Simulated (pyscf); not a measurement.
**Elimination: `[OH][Hf]([OH])([F])[F]` → `[OH2]` + `[O]=[Hf]([F])[F]`**

Gas phase, singlet surface, charge 0. Bonds broken: O1–Hf2, O3–H7. Bonds formed: O1–H7. Structures and frequencies: ωB97X-D3(BJ)/def2-SVP in PySCF.

Transition state (Å):

```xyz
7

O     -0.9033    -0.7290     1.0114
Hf    -0.3665    -0.1425    -0.9943
O     -0.0665     1.3004     0.0828
F     -1.7456     0.1496    -2.3234
F      1.2668    -0.9300    -1.6710
H     -0.6065    -1.3124     1.7175
H     -0.5029     0.3321     1.0180
```

One imaginary mode, 1057i cm⁻¹; descent along it reached the two sides named, in the forms told below.

| bond | change | reactant side (Å) | saddle | product side |
|---|---|---|---|---|
| O1–Hf2 | breaks | 1.920 | 2.158 | 2.234 |
| O3–H7 | breaks | 0.955 | 1.415 | 2.7 |
| O1–H7 | forms | 4.0 | 1.134 | 0.970 |

Electronic energies relative to the reactant's lowest minimum found (kcal/mol):

| level | barrier | reaction energy | reverse barrier |
|---|---|---|---|
| ωB97X-D3(BJ)/def2-TZVP | 54.9 | +89.7 | -34.8 |
| PBE/def2-TZVP | 46.8 | +79.8 | -33.1 |
| r²SCAN/def2-TZVP | 50.8 | +85.9 | -35.1 |
| B3LYP-D3(BJ)/def2-TZVP | 53.3 | +86.2 | -32.9 |
| PBE0-D3(BJ)/def2-TZVP | 51.6 | +85.8 | -34.2 |
| M06-2X/def2-TZVP | 54.8 | +89.8 | -35.0 |
| ωB97M-D3(BJ)/def2-TZVP | 54.8 | +87.5 | -32.7 |

With ωB97M-D3(BJ)/def2-TZVP energies and thermal terms (ideal gas, 1 atm, RRHO with modes under 100 cm⁻¹ raised to 100, one conformer, R ln 2 for chiral ones without a mode under 150 cm⁻¹), in kcal/mol:

```tsv
T (K)	ΔH‡	ΔG‡	ΔH	ΔG
298	52.7	53.5	+86.9	+76.7
600	51.6	54.8	+85.6	+66.9
900	50.9	56.6	+84.2	+57.9
1200	50.4	58.6	+82.9	+49.3
```

On the product side the descent ends in an adduct with a Hf–O contact, 39.5 kcal/mol under the separated species and 4.7 kcal/mol under the saddle at ωB97X-D3(BJ)/def2-TZVP. At ωB97X-D3(BJ), PBE, r²SCAN, B3LYP-D3(BJ), PBE0-D3(BJ), M06-2X, ωB97M-D3(BJ) the saddle lies under the separated products, which points to a path from their complex (located at ωB97X-D3(BJ) alone), and parting the products costs more than the saddle. What is counted as broken (Hf–O) persists as a longer contact in the product adduct; parting that adduct is a step of its own. At the saddle there is also a short H–Hf contact that neither side keeps. One saddle was located; it need not be the lowest between these sides. Elements past Kr carry the def2 core potentials, without spin-orbit coupling.
